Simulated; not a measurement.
Breaking the C1–H3 bond in C2H6 (SMILES CC) (multiplicity 1 held, fragments rigid). Energies count from the point at 1.092 Å.
Geometry at that point (charge 0, multiplicity 1):
```xyz
8

C     -0.75866     0.08124    -0.01306
C      0.75866    -0.08124     0.01306
H     -1.21870    -0.60098    -0.73078
H     -1.04441     1.09686    -0.29418
H     -1.19697    -0.12538     0.96539
H      1.04441    -1.09686     0.29418
H      1.21870     0.60098     0.73078
H      1.19697     0.12538    -0.96539
```

Signs of static correlation in cc-pVDZ, with CASSCF(2,2), from runs.

```
R (Å)  T1 of restricted CCSD  ⟨S²⟩ of UHF  largest double amplitude of restricted CCSD  weight of the CASSCF reference in MRCISD  CASSCF natural occupations
-----  ---------------------  -----------  -------------------------------------------  ----------------------------------------  --------------------------
0.873                  0.006        0.000                                        0.028                                     0.906                   1.99 0.01
0.983                  0.006        0.000                                        0.033                                     0.905                   1.99 0.01
1.092                  0.006        0.000                                        0.034                                     0.905                   1.98 0.02
1.201                  0.006        0.000                                        0.034                                     0.905                   1.97 0.03
1.310                  0.007        0.000                                        0.033                                     0.905                   1.96 0.04
1.474                  0.008        0.000                                        0.051                                     0.905                   1.94 0.06
1.638                  0.011        0.000                                        0.109                                     0.905                   1.91 0.09
1.911                  0.018        0.530                                        0.205                                     0.905                   1.83 0.17
2.184                  0.028            …                                            …                                     0.905                   1.72 0.28
2.511                  0.043        0.923                                        0.436                                     0.906                   1.54 0.46
2.948                  0.063        0.984                                        0.613                                     0.906                   1.32 0.68
3.494                  0.081        1.003                                        0.793                                     0.906                   1.15 0.85
```

Task: Complete the blanks.

Result: 
- 2.184, ⟨S²⟩ of UHF: 0.791
- 2.184, largest double amplitude of restricted CCSD: 0.305

Doubts at one or more of the structures used: a restricted determinant that unrestricted orbitals would lower (R-CCSD(T)/cc-pVDZ); other coupled-cluster roots lie near (R-CCSD(T)/cc-pVDZ); T1 above 0.05 (R-CCSD(T)/cc-pVDZ, U-CCSD(T)/cc-pVDZ); a spin-contaminated determinant (U-CCSD(T)/cc-pVDZ).
